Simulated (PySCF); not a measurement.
Consider cyanoketene, `N#CC=C=O` (C3HNO). Atom numbers as in the mapped SMILES `[N:1]#[C:2][CH:3]=[C:4]=[O:5]`.

Level of theory: ωB97X-D3(BJ)/def2-TZVP single points in PySCF, grid level 2; every species was optimised with PBE0-D3(BJ)/def2-SVP. ωB97X-D3(BJ) is ωB97X-V with D3(BJ) in place of VV10. Thermal corrections: PBE0-D3(BJ)/def2-SVP frequencies, unscaled, ideal gas at 298.15 K and 1 bar, quasi-RRHO entropy.

Q: Rank these of its sites by proton affinity, highest first.
A. N1 (nitrile nitrogen)
B. C3 (alkene carbon)
C. O5 (carbonyl oxygen)

A: A (804 kJ/mol), B (718 kJ/mol), C (566 kJ/mol).

Q: For O5 (carbonyl oxygen), what are ΔE (electronic) and ΔG(298 K) of removing the proton again?

A: ΔE = 589 and ΔG = 536 kJ/mol, beside ΔH = 566 kJ/mol. The protonated species is `N#CC=C=[OH+]`.

Q: Of those listed, which site of protonation is favoured in acetone (IEF-PCM), and by how much?

A: N1 (nitrile nitrogen), by 29 kJ/mol over C3 (alkene carbon); the gas phase favours the same one.

Note: protonation at a multiple bond is drawn as the open cation; a hydrogen-bridged form may lie lower, and the ion may have rearranged by a hydride shift.

Time and hardware: the PySCF run behind this (6 atoms in its input) took 4.2 min (wall time) on one thread of Arm Neoverse V1, with a peak memory of 0.64 GiB. The host was shared, so the time is rough.
